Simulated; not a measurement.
Reaction: PH3 (phosphane, SMILES P) → PH3+ (parent SMILES P, doublet) + e-
Each species at its own B3LYP-D3(BJ)/def2-TZVP minimum.

Quantity: adiabatic ionisation energy (0 K, harmonic B3LYP-D3(BJ) zero-point energies), in eV. UHF or UKS for unpaired electrons; spin-orbit terms are left out. CBS(X,Y): correlation extrapolated as X^-3, Hartree-Fock from the larger set (Q,5: extrapolated as (X+1)exp(-9√X)). A bracket is a step between two methods taken in the basis named. Functionals run without relativity, which enters their misses. Double hybrids freeze cores in their MP2 part. 'core' is core correlation in cc-pwCVTZ (1s frozen past Ne), 'X2C' scalar relativity in cc-pVTZ-DK, both at CCSD(T).

Measured: 9.87 eV (CCCBDB table in ASE).

What does PBE/def2-TZVPD give here, and how do the other levels compare?

PBE gives 9.77 eV, 0.10 eV below it. Errors of the others: r2SCAN/def2-TZVPD -0.21; B3LYP/def2-TZVPD -0.05; PBE0/def2-TZVPD -0.16; B2PLYP/def2-TZVPD -0.17; CCSD(T)/CBS(cc-pV(Q+d)Z,cc-pV(5+d)Z) + core + X2C 0.01; CCSD(T)/CBS(cc-pV(Q+d)Z,cc-pV(5+d)Z) + [CCSDT(Q) - CCSD(T)]/cc-pV(Q+d)Z + [CCSDTQ - CCSDT(Q)]/cc-pV(D+d)Z + core + X2C 0.01 eV. Nearer than PBE: B3LYP/def2-TZVPD, CCSD(T)/CBS(cc-pV(Q+d)Z,cc-pV(5+d)Z) + core + X2C, CCSD(T)/CBS(cc-pV(Q+d)Z,cc-pV(5+d)Z) + [CCSDT(Q) - CCSD(T)]/cc-pV(Q+d)Z + [CCSDTQ - CCSDT(Q)]/cc-pV(D+d)Z + core + X2C.
